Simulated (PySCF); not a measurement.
Compound: ethylisocyanate, C3H5NO.
InChI=1S/C3H5NO/c1-2-4-3-5/h2H2,1H3

A linear-response calculation (PySCF, def2-SVPD basis, gas phase, vertical, core orbitals frozen in the response) gave these numbers; the functional is withheld.

Orbital energies (eV): HOMO-3 -11.06, HOMO-2 -10.66, HOMO-1 -8.37, HOMO -8.05, LUMO 0.32, LUMO+1 0.95, LUMO+2 1.37.

```csv
state,E (eV),f,"main configurations (H = HOMO, L = LUMO)"
S1,6.63,0.0009,"H→L (60%), H→L+1 (34%)"
S2,7.30,0.0027,"H-1→L (74%), H→L+4 (12%)"
S3,7.39,0.0013,"H→L+1 (42%), H→L (37%), H→L+3 (10%)"
S4,7.80,0.0086,"H-1→L+1 (46%), H→L+4 (20%), H-1→L (17%)"
S5,8.08,0.0062,"H-1→L+4 (71%), H→L+2 (9%)"
S6,8.14,0.0015,"H→L+2 (73%), H-1→L+4 (12%)"
```

Triplets (Tamm–Dancoff): T1 6.16 eV, H-1→L+1 (45%), H-1→L (34%), H-1→L+3 (9%); T2 6.25 eV, H→L (46%), H→L+1 (41%); T3 6.87 eV, H→L+4 (72%), H→L+5 (9%); T4 7.19 eV, H→L (48%), H→L+1 (23%), H→L+3 (11%).

Vertical ionisation energy by ΔSCF with the same functional: 10.37 eV. Mean static polarisability: 47.1 au.

Question: Which of these was used?
A. wB97X-D
B. PBE
C. HF
D. PBE0

Answer: D. PBE0 is a global hybrid with 25% exact exchange. In this run −ε(HOMO) = 8.05 eV differs from the ΔSCF value by -2.32 eV, and S1 differs from the orbital gap of 8.37 eV by -1.74 eV. The ratio −ε(HOMO)/IP is 0.78. Usual ranges for neutral molecules in this basis: 0.7 to 0.83 with PBE0, 0.5 to 0.7 with PBE, 0.89 to 0.99 with wB97X-D; with Hartree–Fock the ratio is 1 or more (Koopmans' value less the relaxation energy is the ΔSCF value). The other options: PBE, a GGA without exact exchange; HF, time-dependent Hartree–Fock, 100% exact exchange; wB97X-D, range-separated, 22% exact exchange at short range and 100% at long range (ω = 0.2 bohr⁻¹).

Computed with TDDFT PBE0/def2-SVPD, vertical, gas phase, core orbitals frozen in the response (PySCF). Geometry: PBE0-D3(BJ)/def2-SVP, one conformer, isolated molecule.

The values belong to the conformer `[CH3:1][CH2:2][N:3]=[C:4]=[O:5]`: C1–C2–N3–C4 -7°.

Run time: the TDDFT PBE0/def2-SVPD run behind this (10 atoms in its input) took 34 s on one thread of Arm Neoverse V1, with a peak memory of 0.66 GiB. The host was shared with other jobs.
